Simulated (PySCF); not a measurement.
A PySCF script (with the pyscf-properties extension) for the NMR shieldings of SMILES C1(C(=O)[O-])CC1, [C4H5O2]-, on a GFN2-xTB, normal-mode sample at 1000 K geometry:

```python
import basis_set_exchange as bse
import numpy as np
from pyscf import gto, dft
from pyscf.prop import nmr

atoms = """
O     1.512766    1.201005   -0.557719
C     1.514357   -0.059055   -0.619404
O     2.451677   -0.815183   -0.730093
C     0.134102   -0.624329   -0.154001
C    -0.355856    0.346758    0.890886
C    -1.232346    0.096489   -0.396690
H     0.029182   -1.694092    0.167910
H    -0.612398    0.146951    1.999443
H     0.247555    1.206804    1.025162
H    -0.851757    0.651868   -1.372036
H    -2.237638   -0.249359   -0.539929
"""
names = dict.fromkeys(["O", "C", "H"], "pcSseg-1")
basis = {el: gto.basis.parse(bse.get_basis(n, elements=[el], fmt="nwchem")) for el, n in names.items()}
mol = gto.M(atom=atoms, basis=basis, charge=-1, verbose=0)
mf = dft.RKS(mol, xc="PBE0")
mf.grids.level = 2
mf.grids.alignment = dft.numint.BLKSIZE   # the property module wants whole blocks of grid points
mf.conv_tol = 1e-9
mf.kernel()

calc = nmr.RKS(mf)   # GIAO
C = mf.mo_coeff
Co = C[:, mf.mo_occ > 0]
resp = mf.gen_response(singlet=True, hermi=2)
def vind(x):   # induced exchange potential for any number of trial vectors
    d = np.einsum("pi,xij,qj->xpq", C, 2 * x.reshape(-1, C.shape[1], Co.shape[1]), Co, optimize=True)
    return np.einsum("xpq,pi,qj->xij", resp(d - d.transpose(0, 2, 1)), C, Co, optimize=True).ravel()
mo1, _ = nmr.rhf.solve_mo1(calc, with_cphf=vind)
sigma = calc.kernel(mo1)
for i, s in enumerate(sigma):   # ppm
    w = np.linalg.eigvalsh((s + s.T) / 2)
    print("%2d %-2s iso %8.1f  s11 %8.1f  s22 %8.1f  s33 %8.1f" % (i, mol.atom_pure_symbol(i), w.mean(), *w))
```

Task: What does it print?

Result: 
```
 0 O  iso     40.0  s11   -154.1  s22     -3.0  s33    277.1
 1 C  iso     15.2  s11    -69.9  s22     48.6  s33     67.0
 2 O  iso    -17.0  s11   -235.1  s22    -69.3  s33    253.5
 3 C  iso    166.9  s11    139.7  s22    141.8  s33    219.4
 4 C  iso    159.8  s11    107.9  s22    167.5  s33    204.2
 5 C  iso    178.7  s11    139.1  s22    170.8  s33    226.1
 6 H  iso     30.0  s11     24.5  s22     27.8  s33     37.7
 7 H  iso     29.2  s11     24.6  s22     26.4  s33     36.7
 8 H  iso     29.6  s11     21.3  s22     29.1  s33     38.5
 9 H  iso     28.5  s11     21.4  s22     27.1  s33     37.1
10 H  iso     31.2  s11     26.0  s22     27.2  s33     40.3
```

These numbers come from an equivalent density-fitted implementation of the same equations, which agrees with the script to about 0.01 ppm for H and up to a few tenths of a ppm for heavy atoms, so last digits may differ.

The geometry is no minimum: GFN2-xTB, normal-mode sample at 1000 K.

Size and cost of the density-fitted run: 127 basis functions, 9.7 s wall time on 1 thread of an Arm Neoverse V1, shared host.
